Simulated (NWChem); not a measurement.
Molecule: pyridine (C₅H₅N); SMILES c1ccncc1

Results from NWChem. All runs use the structure optimised with PBE0/def2-SVP. B3LYP is NWChem's, with the RPA form of VWN correlation. Level: B3LYP/def2-SVP with SMD (1 M gas to 1 M solution), gas-phase geometry.

Question: Among these, which solvent gives the highest value of “dipole in solution (D)”?
A) anisole
B) water
C) benzene
D) 1-octanol

Answer: B, water. Values: benzene 2.52; anisole 2.70; 1-octanol 2.85; water 2.95
